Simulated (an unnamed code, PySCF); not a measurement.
System: sum formula H₄SiO, net charge 0, singlet state. 
Structure (B3LYP-D3(BJ)/def2-TZVP (unnamed code) minimum search):
SMILES: O[SiH3]
```xyz
6

Si    -0.5134    -0.0066    -0.1436
O      1.0508     0.0053     0.3904
H     -0.7688    -1.1431    -1.0634
H     -1.3498    -0.1404     1.0649
H     -0.8566     1.2474    -0.8595
H      1.7563     0.0863    -0.2554
```


Quantity: enthalpy of formation at 298 K (from the atomisation energy, B3LYP-D3(BJ)/def2-TZVP harmonic zero-point and thermal terms from PySCF, and the atoms' enthalpies of formation in the G2/97 table, which holds older values for B and Si; no spin-orbit terms, and no core term in the frozen-core levels), in kJ/mol. Correlated levels leave the core frozen unless marked. UHF or UKS for open shells. No spin-orbit coupling. Non-relativistic. The coupled-cluster limit lacks core correlation, which all-electron functionals hold. Basis-set limits of correlation are two-point, X^-3; Hartree-Fock from the larger set (for Q and 5 zeta extrapolated as (X+1)exp(-9√X)). The bracket is a focal-point correction in the basis named.

```csv
level,program,enthalpy of formation at 298 K (kJ/mol),minus last row
HF/6-31G,unnamed code,497.4,790.9
HF/aug-cc-pV(D+d)Z,unnamed code,251.8,545.3
HF/def2-TZVPP,unnamed code,215.8,509.3
HF/cc-pV(Q+d)Z,unnamed code,210.6,504.1
"HF/CBS(cc-pV(Q+d)Z,cc-pV(5+d)Z)",unnamed code,209.6,503.1
revPBE-D3(BJ)/def2-TZVPD,unnamed code + dftd3,-221.0,72.5
LC-wPBE-D3(BJ)/def2-TZVPD,unnamed code + dftd3,-257.7,35.8
MP2/STO-3G,unnamed code,-175.6,117.9
MP2/cc-pV(T+d)Z,unnamed code,-247.8,45.7
MP2/aug-cc-pV(Q+d)Z,unnamed code,-291.4,2.1
MP2/def2-QZVPP,unnamed code,-285.6,7.9
SCS-MP2/def2-TZVPP,unnamed code,-267.9,25.6
CCSD/def2-TZVPP,unnamed code,-225.6,67.9
CCSD(T)/STO-3G,unnamed code,-235.9,57.6
CCSD(T)/cc-pV(D+d)Z,unnamed code,-115.9,177.6
CCSD(T)/def2-SVPD,unnamed code,-168.9,124.6
CCSD(T)/cc-pwCVTZ,unnamed code,-243.6,49.9
CCSD(T)/cc-pV(Q+d)Z,unnamed code,-275.1,18.4
CCSD(T)/def2-QZVPP,unnamed code,-275.0,18.5
"RI-MP2/CBS(def2-TZVPP,def2-QZVPP)+[CCSD(T)-MP2]/def2-SVP",unnamed code,-302.1,-8.6
"CCSD(T)/CBS(cc-pV(Q+d)Z,cc-pV(5+d)Z)",unnamed code,-293.5,0.0
```
